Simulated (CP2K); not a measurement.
# PM3 run of NOF (SMILES O=NF)

Aim: the energy change on altering one bond length of NOF at PM3, from 2 runs. 

The calculation is run with CP2K 2026.2.

4 further runs of the same task are left out: 2 that didn't finish, 2 set aside as unsound or not needed.

## 1. The system as given

The species is NOF (3 atoms), meant as a singlet with charge 0. As SMILES, `O=NF`. The shape is that of a PBE0-D4/def2-TZVP optimisation.

Bond lengths: O1–N2 1.127 Å, N2–F3 1.483 Å. Angles: O1–N2–F3 110.4°.

## 2. The energy at PM3

Input file gas.inp:

```
&GLOBAL
  PROJECT_NAME gas
  RUN_TYPE ENERGY
  PRINT_LEVEL MEDIUM
&END GLOBAL

&FORCE_EVAL
  METHOD QS
  &DFT
    &QS
      METHOD PM3
      EPS_DEFAULT 1.0E-10
      &SE
        &COULOMB
          CUTOFF [angstrom] 50
          RC_RANGE [angstrom] 0
        &END COULOMB
        &EXCHANGE
          CUTOFF [angstrom] 50
          RC_RANGE [angstrom] 0
        &END EXCHANGE
      &END SE
    &END QS
    &POISSON
      PERIODIC NONE
      POISSON_SOLVER ANALYTIC
    &END POISSON
    &SCF
      SCF_GUESS ATOMIC
      EPS_SCF 1.0E-06
      MAX_SCF 100
      ADDED_MOS 4
      &DIAGONALIZATION
        ALGORITHM STANDARD
      &END DIAGONALIZATION
      &MIXING
        METHOD DIRECT_P_MIXING
        ALPHA 0.4
      &END MIXING
    &END SCF
    &PRINT
      &MOMENTS
        PERIODIC F
        REFERENCE COM
        MAX_MOMENT 1
      &END MOMENTS
      &MO ON
        ENERGIES T
        OCCUPATION_NUMBERS T
        NDIGITS 6
        &EACH
          QS_SCF 0
        &END EACH
        ADD_LAST NUMERIC
      &END MO
      &HIRSHFELD OFF
      &END HIRSHFELD
    &END PRINT
  &END DFT
  &SUBSYS
    &CELL
      ABC 9.9 8.7 9
      PERIODIC NONE
    &END CELL
    &COORD
      O      5.892820     4.712755     5.019695
      N      5.173400     3.987245     4.544865
      F      4.007180     4.709365     3.980305
    &END COORD
  &END SUBSYS
&END FORCE_EVAL
```

Run with:

```sh
$ OMP_NUM_THREADS=1 cp2k.psmp -i gas.inp -o gas.out
```

The log of the run:

```text
CP2K| version string:                                       CP2K version 2026.2
[...]
 GLOBAL| Method name                                                        CP2K
[...]
 GLOBAL| Run type                                                         ENERGY
[...]
 *** WARNING in qs_environment.F:2210 :: More added MOs requested than     ***
 *** available. The full set of unoccupied MOs will be used. Use           ***
 *** 'ADDED_MOS -1' to always use all available MOs and to get rid of this ***
[...]
                             - Atoms:                                          3
[...]
                             - Spherical basis functions:                     12
[...]
 Number of electrons:                                                         18
[...]
     1 P_Mix/Diag. 0.40E+00    0.0     0.70126652       -29.9922247093 -3.00E+01
[...]
    17 DIIS/Diag.  0.85E-07    0.0     0.00000014       -32.8079500799 -5.54E-12
  *** SCF run converged in    17 steps ***
  Core-core repulsion energy [eV]:                            809.36871707308535
  Core Hamiltonian energy [eV]:                             -1512.73520311754851
  Two-electron integral energy [eV]:                         -378.76647425170501
  Electronic energy [eV]:                                   -1702.11844024340098
  Total energy [eV]:                                         -892.74972317031552
  Atomic reference energy [eV]:                               892.77516473476055
  Heat of formation [kcal/mol]:                                 0.58669646028528
[...]
 SE_DIPOLE| Moment [Debye]         -0.91861948       0.40502113      -0.46240064
 SE_DIPOLE| Derivative [a.u.]       0.00000000       0.00000000       0.00000000
 ENERGY| Total FORCE_EVAL ( QS ) energy [hartree]            -32.807950079878680
[...]
```

Run time: 0.2 s. Hardware: 1 thread of Arm Neoverse V2, shared host.

## 3. The distorted shape at the same level

Input file gas.inp:

```
&GLOBAL
  PROJECT_NAME gas
  RUN_TYPE ENERGY
  PRINT_LEVEL MEDIUM
&END

&FORCE_EVAL
  METHOD QUICKSTEP
  &DFT
    &QS
      METHOD PM3
      EPS_DEFAULT 1.0E-10
      &SE
        &COULOMB
          CUTOFF [angstrom] 50
          RC_RANGE [angstrom] 0
        &END
        &EXCHANGE
          CUTOFF [angstrom] 50
          RC_RANGE [angstrom] 0
        &END
      &END
    &END
    &POISSON
      PERIODIC NONE
      POISSON_SOLVER ANALYTIC
    &END
    &SCF
      SCF_GUESS ATOMIC
      EPS_SCF 1.0E-06
      MAX_SCF 40
      &OT
        MINIMIZER CG
        PRECONDITIONER FULL_SINGLE_INVERSE
      &END
      &OUTER_SCF
        EPS_SCF 1.0E-06
        MAX_SCF 10
      &END
    &END
    &PRINT
      &MOMENTS
        PERIODIC F
        REFERENCE COM
        MAX_MOMENT 1
      &END
      &MO_CUBES
        NLUMO 3
        NHOMO -1
        WRITE_CUBE F
      &END
      &HIRSHFELD OFF
      &END
    &END
  &END
  &SUBSYS
    &CELL
      ABC 10.8 9.3 9.5
      PERIODIC NONE
    &END
    &COORD
      O      6.809314     4.725598     5.495522
      N      6.089894     4.000089     5.020692
      F      3.990687     5.299912     4.004479
    &END
  &END
&END
```

Run with:

```sh
$ OMP_NUM_THREADS=1 cp2k.psmp -i gas.inp -o gas.out
```

The log of the run:

```text
CP2K| version string:                                       CP2K version 2026.2
[...]
 GLOBAL| Method name                                                        CP2K
[...]
 GLOBAL| Run type                                                         ENERGY
[...]
                             - Atoms:                                          3
[...]
                             - Spherical basis functions:                     12
[...]
 Number of electrons:                                                         18
[...]
     1 OT CG       0.80E-01    0.0     0.42951174       -30.8074382801 -3.08E+01
[...]
    27 OT CG       0.18E+00    0.0     0.00000046       -32.6706651772 -1.12E-11
  *** SCF run converged in    27 steps ***
  Core-core repulsion energy [eV]:                            644.92829346535166
  Core Hamiltonian energy [eV]:                             -1518.22135560466700
  Two-electron integral energy [eV]:                          -31.44189769112122
  Electronic energy [eV]:                                   -1533.94230445022754
  Total energy [eV]:                                         -889.01401098487599
  Atomic reference energy [eV]:                               892.77516473476055
  Heat of formation [kcal/mol]:                                86.73427282427916
[...]
 SE_DIPOLE| Moment [Debye]         -6.61829557       2.66257675      -3.35902440
 SE_DIPOLE| Derivative [a.u.]       0.00000000       0.00000000       0.00000000
 *** WARNING in qs_scf_post_se.F:140 :: Printing of MO cube files not ***
 *** implemented for Semi-Empirical method.                           ***
 ENERGY| Total FORCE_EVAL ( QS ) energy [hartree]            -32.670665177165453
[...]
```

It took 0.62 s on 1 thread of Arm Neoverse V2, shared host.

## 4. What came out

Level: PM3.

| quantity | value |
| --- | --- |
| first shape: total energy | -32.80795 Eh |
| first shape: dipole moment | 1.11 D |
| first shape: HOMO energy | -11.58 eV |
| first shape: LUMO energy | -0.93 eV |
| first shape: HOMO–LUMO gap | 10.65 eV |
| first shape: heat of formation | 0.6 kcal/mol |
| distorted shape: total energy | -32.67067 Eh |
| distorted shape: dipole moment | 7.89 D |
| distorted shape: heat of formation | 86.7 kcal/mol |
| energy change with the N2–F3 bond stretched from 1.483 to 2.670 Å | 3.736 eV |

One bond (distorted shape) is far stretched, which a spin-restricted single reference describes badly. With the N2–F3 bond stretched from 1.483 to 2.670 Å the energy rises by 3.74 eV (86 kcal/mol). The first shape isn't relaxed at this level, so the change isn't measured from a minimum. A restricted reference can't describe the breaking bond well at this length.
